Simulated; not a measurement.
The gradient vanishes at this geometry of Si2H6.

```xyz
8

Si     0.0000     0.0000    -1.1802
Si     0.0000     0.0000     1.1802
H      1.4005     0.0000    -1.7075
H     -0.7003     1.2129    -1.7075
H     -0.7003    -1.2129    -1.7075
H      1.4005     0.0000     1.7075
H     -0.7003     1.2129     1.7075
H     -0.7003    -1.2129     1.7075
```
Charge 0, spin multiplicity 1.

Problem. Is this stationary point a minimum or a saddle point for PBE/def2-TZVP, restricted? Give the evidence from the Hessian.

Solution. First-order saddle, 131i cm⁻¹. Harmonic wavenumbers (cm⁻¹): 131i, 395, 395, 416, 584, 584, 805, 881, 907, 907, 910, 910 (the lowest ones). The imaginary mode moves all six H atoms equally, twisting the two SiH3 groups against each other about the Si–Si bond. Stepping along it and relaxing lowers the energy by 4.05 kJ/mol: the network is kept, and the end is three-dimensional, 7 bonds (2 Si with 4 neighbours), SMILES [SiH3][SiH3] (that point against this one: another conformation, staggered against eclipsed SiH3 groups), and the point group is then D3d (minimum).
